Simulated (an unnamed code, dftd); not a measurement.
Reaction: C3H7Cl (SMILES CCCCl) → C2H4Cl (SMILES ClC[CH2], doublet) + CH3 (SMILES [CH3], doublet) (the C-C bond breaks)
Each species at its own B3LYP-D3(BJ)/def2-TZVP minimum (unnamed code), one conformer.

Property: bond dissociation energy (0 K, harmonic B3LYP-D3(BJ) zero-point energies), in kcal/mol. Radicals and triplets start from unrestricted determinants; spin-orbit coupling is neglected. Cores are frozen in correlated methods. Rows without X2C or -DK are non-relativistic. CBS(X,Y): correlation extrapolated as X^-3, Hartree-Fock from the larger set. A bracket is a step between two methods taken in the basis named. The functionals are non-relativistic, so their misses hold any scalar relativity. Double hybrids freeze cores in their MP2 part. '+ core + X2C': CCSD(T) terms for core correlation (cc-pwCVTZ, 1s frozen past Ne) and scalar relativity (cc-pVTZ-DK).

```json
[
 {"level": "B3LYP/def2-TZVPD", "program": "unnamed code", "bond dissociation energy (kcal/mol)": "79.3", "difference against the last row": "-8.9"},
 {"level": "PBE0-D4/def2-TZVPD", "program": "unnamed code + dftd4", "bond dissociation energy (kcal/mol)": "85.4", "difference against the last row": "-2.8"},
 {"level": "CAM-B3LYP-D3(BJ)/def2-TZVPD", "program": "unnamed code + dftd3", "bond dissociation energy (kcal/mol)": "84.1", "difference against the last row": "-4.1"},
 {"level": "B2PLYP/def2-TZVPD", "program": "unnamed code", "bond dissociation energy (kcal/mol)": "83.3", "difference against the last row": "-4.9"},
 {"level": "CCSDT(Q)/cc-pV(D+d)Z", "program": "unnamed code", "bond dissociation energy (kcal/mol)": "85.7", "difference against the last row": "-2.5"},
 {"level": "CCSD(T)/CBS(cc-pV(T+d)Z,cc-pV(Q+d)Z) + [CCSDT(Q) - CCSD(T)]/cc-pV(D+d)Z + core + X2C", "program": "unnamed code", "bond dissociation energy (kcal/mol)": "88.2", "difference against the last row": "0.0"}
]
```
